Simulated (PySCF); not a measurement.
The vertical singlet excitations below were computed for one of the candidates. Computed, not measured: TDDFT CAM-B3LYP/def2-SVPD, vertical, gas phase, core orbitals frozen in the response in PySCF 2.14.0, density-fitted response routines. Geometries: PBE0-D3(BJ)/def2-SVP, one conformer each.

| state | E (eV) | f | main configurations (H = HOMO, L = LUMO) |
| --- | --- | --- | --- |
| S1 | 7.43 | 0.0026 | H-1→L+1 (29%), H→L (20%), H→L+1 (18%) |
| S2 | 7.52 | 0.0041 | H→L (37%), H-1→L+1 (24%), H→L+1 (18%) |
| S3 | 7.91 | 0.014 | H→L+1 (42%), H→L (31%) |
| S4 | 7.96 | 0.0035 | H-2→L+1 (23%), H-1→L+3 (16%), H-2→L+2 (11%) |
| S5 | 8.11 | 0.0055 | H-2→L+3 (28%), H-2→L (16%), H-2→L+1 (8%) |
| S6 | 8.45 | 0.011 | H→L+2 (67%), H→L+3 (17%) |

Question: Which candidate is it? All have the formula C4H7NO.
A. `C=CC(=O)NC` (N-methylacrylamide)
B. `NC(=O)C1CC1` (cyclopropanecarboxamide)
C. `CO[C@@H](C)C#N` ((2S)-2-methoxypropanenitrile)

Answer: C. Its S1, at 7.43 eV, is the highest among the candidates; the nearest of the others has S1 at 5.87 eV. S1 is HOMO-1→LUMO+1 (29%), HOMO→LUMO (20%), HOMO→LUMO+1 (18%). Löwdin shares by element: HOMO oxygen 60%, carbon 19% or more, hydrogen 6% or more (atoms not listed hold the other 16%); LUMO carbon 40% or more, hydrogen 14% or more (atoms not listed hold the other 46%). At the same level the other candidates give, for their lowest levels:
- `C=CC(=O)NC`: 4.90 eV (f 0.000); 6.10 eV (f 0.098); 6.57 eV (f 0.431); 6.75 eV (f 0.000); 7.37 eV (f 0.023); T1 3.93 eV; HOMO -8.86, LUMO 0.07 eV
- `NC(=O)C1CC1`: 5.87 eV (f 0.000); 7.22 eV (f 0.012); 7.32 eV (f 0.029); 7.71 eV (f 0.138); 8.05 eV (f 0.017); T1 5.44 eV; HOMO -8.95, LUMO 1.21 eV

Shape of the structure used: `[CH3:1][O:2][C@@H:3]([CH3:4])[C:5]#[N:6]`: C1–O2–C3–C4 172°.
Triplets come from the Tamm–Dancoff approximation.

Run times: 3 timed runs behind this (TDDFT CAM-B3LYP/def2-SVPD; inputs of 13 atoms) took 27 s to 2.3 min of wall time each, on one thread of AMD EPYC 9R45 or Arm Neoverse V1 (where recorded). Some hosts were shared with other jobs.
